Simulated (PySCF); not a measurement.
**C2H3FO (SMILES FC1CO1): levels of theory compared**

Wanted: a comparison of 5 runs (HF/STO-3G, HF/3-21G, HF/6-31G*, SVWN5/6-31G**, TPSSh/6-311+G**) of C2H3FO. Input form: a Python script.

The calculation is run with PySCF 2.14.0.

## (1) The molecule

C2H3FO: 7 atoms, total charge 0, spin state singlet. As SMILES, `FC1CO1`. The coordinates come from a PBE0-D4/def2-TZVP relaxation.

Bond lengths: F1–C2 1.351 Å, C2–C3 1.449 Å, C2–O4 1.374 Å, C3–O4 1.439 Å, C2–H5 1.087 Å, C3–H6 1.086 Å, C3–H7 1.086 Å. Some angles: F1–C2–C3 118.9°, F1–C2–O4 115.5°, C3–C2–O4 61.2°, C2–C3–O4 56.8°, C2–O4–C3 62.0°, F1–C2–H5 110.6°, C3–C2–H5 124.3°, O4–C2–H5 117.4°, C2–C3–H6 120.8°, C2–C3–H7 118.0°.

## (2) Energy and gradient at HF/STO-3G (run 1)

Contents of calc.py:

```python
# FC1CO1
from pyscf import gto, scf

system = gto.M(
    atom='''
F   -1.230100  -1.269700  -0.057100
C   -0.627800  -0.077500  -0.262000
C    0.671400   0.163600   0.333400
O    0.484900  -0.107900  -1.067700
H   -1.366000   0.696000  -0.457000
H    0.995700   1.172200   0.572500
H    1.133100  -0.644700   0.892200
''',
    max_memory=1860,
    spin=0,
    basis='sto-3g',
    verbose=4,
)

mf = scf.RHF(system)
mf.conv_tol = 1e-10
mf.kernel()
if not mf.converged:
    mf = mf.newton().run(mf.mo_coeff, mf.mo_occ)

e_final = mf.e_tot
print('E(%s) = %.9f' % ('HF', e_final))
grad = mf.nuc_grad_method().kernel()
dip = mf.dip_moment()
pop, q = mf.mulliken_pop()
```

Command:

```bash
$ OMP_NUM_THREADS=1 python calc.py
```

Standard output:

```text
PySCF version 2.14.0

[... 61 lines left out ...]
converged SCF energy = -248.38210977571
[... 7 lines left out ...]
1 C     0.0632741844     0.0038251727    -0.0072728172
2 C    -0.0331429372    -0.0091161568    -0.0038999416
3 O    -0.0430827368     0.0003855256     0.0270136293
4 H     0.0031009041    -0.0143530838    -0.0022205608
5 H     0.0004151212     0.0005214015    -0.0043838026
6 H    -0.0012938422    -0.0019309441    -0.0040839903
----------------------------------------------
Dipole moment(X, Y, Z, Debye): -0.08145,  1.11346,  1.15300
 ** Mulliken pop  **
pop of  0 F 1s            1.99904
pop of  0 F 2s            1.94152
pop of  0 F 2px           1.82754
pop of  0 F 2py           1.43755
pop of  0 F 2pz           1.93880
pop of  1 C 1s            1.99265
pop of  1 C 2s            1.11866
pop of  1 C 2px           0.85990
pop of  1 C 2py           0.86380
pop of  1 C 2pz           0.98652
pop of  2 C 1s            1.99239
pop of  2 C 2s            1.16063
pop of  2 C 2px           1.01224
pop of  2 C 2py           1.03921
pop of  2 C 2pz           0.85874
pop of  3 O 1s            1.99822
pop of  3 O 2s            1.88767
pop of  3 O 2px           1.22800
pop of  3 O 2py           1.89235
pop of  3 O 2pz           1.21728
pop of  4 H 1s            0.92023
pop of  5 H 1s            0.91545
pop of  6 H 1s            0.91161
 ** Mulliken atomic charges  **
charge of    0F =     -0.14445
charge of    1C =      0.17847
charge of    2C =     -0.06321
charge of    3O =     -0.22353
charge of    4H =      0.07977
charge of    5H =      0.08455
charge of    6H =      0.08839
```

It took 2 s on 1 thread of Intel Xeon at 2.70GHz, shared host; peak memory 0.12 GiB.

## (3) Energy and forces at HF/3-21G (run 2)

Contents of start.xyz:

```xyz
7
C2H3FO
F     -1.230100    -1.269700    -0.057100
C     -0.627800    -0.077500    -0.262000
C      0.671400     0.163600     0.333400
O      0.484900    -0.107900    -1.067700
H     -1.366000     0.696000    -0.457000
H      0.995700     1.172200     0.572500
H      1.133100    -0.644700     0.892200
```

Contents of job.py:

```python
from pyscf import gto, scf

mol = gto.Mole()
mol.atom = 'start.xyz'
mol.verbose = 4
mol.basis = '3-21g'
mol.max_memory = 1860
mol.build()

mf = scf.RHF(mol)
mf.conv_tol = 1e-10
mf.kernel()
if not mf.converged:
    mf = mf.newton().run(mf.mo_coeff, mf.mo_occ)

e_tot = mf.e_tot
print('E(%s) = %.9f' % ('HF', e_tot))
grad = mf.nuc_grad_method().kernel()
dip = mf.dip_moment()
pop, q = mf.mulliken_pop()
```

Command:

```bash
$ OMP_NUM_THREADS=1 python job.py
```

Standard output:

```text
PySCF version 2.14.0

[... 63 lines left out ...]
converged SCF energy = -250.322261099706
[... 14 lines left out ...]
Dipole moment(X, Y, Z, Debye): -0.02713,  2.02317,  2.09513
[... 11 lines left out ...]
pop of  1 C 2s            0.40202
pop of  1 C 3s            0.78104
pop of  1 C 2px           0.55295
pop of  1 C 2py           0.47232
pop of  1 C 2pz           0.53094
pop of  1 C 3px           0.22486
pop of  1 C 3py           0.24954
pop of  1 C 3pz           0.32555
pop of  2 C 1s            1.98761
pop of  2 C 2s            0.37976
pop of  2 C 3s            1.02228
pop of  2 C 2px           0.57577
pop of  2 C 2py           0.59544
pop of  2 C 2pz           0.43790
pop of  2 C 3px           0.37503
pop of  2 C 3py           0.60119
pop of  2 C 3pz           0.26097
pop of  3 O 1s            1.98705
pop of  3 O 2s            0.42569
pop of  3 O 3s            1.57499
pop of  3 O 2px           0.60569
pop of  3 O 2py           0.85197
pop of  3 O 2pz           0.59687
pop of  3 O 3px           0.73204
pop of  3 O 3py           1.01092
pop of  3 O 3pz           0.80706
pop of  4 H 1s            0.48834
pop of  4 H 2s            0.27530
pop of  5 H 1s            0.47529
pop of  5 H 2s            0.28430
pop of  6 H 1s            0.47184
pop of  6 H 2s            0.26519
 ** Mulliken atomic charges  **
charge of    0F =     -0.38558
charge of    1C =      0.47408
charge of    2C =     -0.23597
charge of    3O =     -0.59228
charge of    4H =      0.23636
charge of    5H =      0.24041
charge of    6H =      0.26298
```

Run time: 2.1 s. Hardware: 1 thread of Intel Xeon at 2.70GHz, shared host; peak memory 0.12 GiB.

Runs 3 to 4 aren't shown in full; the table further down has their settings and results.

## (4) Energy and gradient at TPSSh/6-311+G(d,p) (run 5)

Contents of input.py:

```python
import pyscf.grad
from pyscf import gto, dft

system = gto.M(
    atom='''
F   -1.230100  -1.269700  -0.057100
C   -0.627800  -0.077500  -0.262000
C    0.671400   0.163600   0.333400
O    0.484900  -0.107900  -1.067700
H   -1.366000   0.696000  -0.457000
H    0.995700   1.172200   0.572500
H    1.133100  -0.644700   0.892200
''',
    charge=0,
    verbose=4,
    basis='6-311+g**',
    max_memory=1860,
)

mf = dft.RKS(system, xc='tpssh')
mf.grids.level = 5
mf.conv_tol = 1e-10
mf.kernel()
if not mf.converged:
    mf = mf.newton().run(mf.mo_coeff, mf.mo_occ)

e_final = mf.e_tot
print(f'total energy: {e_final:.8f} hartree')
grad = mf.Gradients().kernel()
mf.analyze()
```

Command:

```bash
$ OMP_NUM_THREADS=1 python input.py
```

Standard output:

```text
PySCF version 2.14.0

[... 94 lines left out ...]
Nuclear Repulsion Energy =             124.094769360834604
[... 11 lines left out ...]
MO #6   energy= -1.08763251482513  occ= 2
[... 9 lines left out ...]
MO #16  energy= -0.289296919027622 occ= 2
[... 9 lines left out ...]
MO #26  energy= 0.149175359437147  occ= 0
[... 9 lines left out ...]
MO #36  energy= 0.318496561443305  occ= 0
[... 9 lines left out ...]
MO #46  energy= 0.638148068648676  occ= 0
[... 9 lines left out ...]
MO #56  energy= 1.24383354086305   occ= 0
[... 9 lines left out ...]
MO #66  energy= 1.71853317950544   occ= 0
[... 9 lines left out ...]
MO #76  energy= 2.52309566593071   occ= 0
[... 9 lines left out ...]
MO #86  energy= 3.23268329655553   occ= 0
[... 9 lines left out ...]
MO #96  energy= 4.82477493890877   occ= 0
[... 9 lines left out ...]
MO #106 energy= 66.9959614171889   occ= 0
[... 77 lines left out ...]
pop of  3 O 3py           0.00777
pop of  3 O 3pz           0.00333
pop of  3 O 4px           0.00042
pop of  3 O 4py           0.00098
pop of  3 O 4pz           0.00040
pop of  3 O 5px           0.00015
pop of  3 O 5py           0.00064
pop of  3 O 5pz           0.00035
pop of  3 O 3dxy          0.00043
pop of  3 O 3dyz          0.00155
pop of  3 O 3dz^2         0.00278
pop of  3 O 3dxz          0.00229
pop of  3 O 3dx2-y2       0.00090
pop of  4 H 1s            0.87025
pop of  4 H 2s            0.00954
pop of  4 H 3s            0.00363
pop of  4 H 2px           0.00074
pop of  4 H 2py           0.00075
pop of  4 H 2pz           0.00024
pop of  5 H 1s            0.86768
pop of  5 H 2s            0.00822
pop of  5 H 3s            0.00315
pop of  5 H 2px           0.00028
pop of  5 H 2py           0.00083
pop of  5 H 2pz           0.00015
pop of  6 H 1s            0.86031
pop of  6 H 2s            0.00833
pop of  6 H 3s            0.00331
pop of  6 H 2px           0.00034
pop of  6 H 2py           0.00065
pop of  6 H 2pz           0.00031
 ** Mulliken atomic charges  **
charge of    0F =     -0.29430
charge of    1C =      0.34681
charge of    2C =     -0.04755
charge of    3O =     -0.36625
charge of    4H =      0.11485
charge of    5H =      0.11969
charge of    6H =      0.12675
Dipole moment(X, Y, Z, Debye):  0.21929,  1.75837,  1.54723
```

Wall time 85 s (1 thread of Intel Xeon at 2.70GHz, shared host); peak memory 1.1 GiB.

## (5) The series

```csv
run,level,integration grid,energy (Eh),dipole moment (D),HOMO energy (eV),LUMO energy (eV),wall time
1,HF/STO-3G,–,-248.382110,1.60,-10.12,12.25,2 s
2,HF/3-21G,–,-250.322261,2.91,-12.50,7.40,2.1 s
3,HF/6-31G* (spherical functions),–,-251.723742,2.61,-12.51,6.86,6.6 s
4,SVWN5/6-31G** (spherical functions),5,-251.136833,1.95,-6.68,1.36,24 s
5,TPSSh/6-311+G**,5,-253.114673,2.35,-7.87,0.31,85 s
```

## (6) Summary of results

| quantity | value |
| --- | --- |
| run 5: total energy | -253.11467 Eh |
| run 5: dipole moment | 2.35 D |
| run 5: HOMO energy | -7.87 eV |
| run 5: LUMO energy | 0.31 eV |
| run 5: HOMO–LUMO gap | 8.19 eV |
| run 5: largest force on an atom | 0.814 eV/Å |

What this shows: The dipole moment (its size) runs from 1.60 D (HF/STO-3G) to 2.91 D (HF/3-21G). The HOMO–LUMO gap runs from 8.04 eV (SVWN5/6-31G**) to 22.37 eV (HF/STO-3G). The two ends differ in method and basis. Totals of different functionals can't be ranked against each other. In run 1 the basis is minimal, so the values are rough. All runs together took 2 min, the longest 85 s.
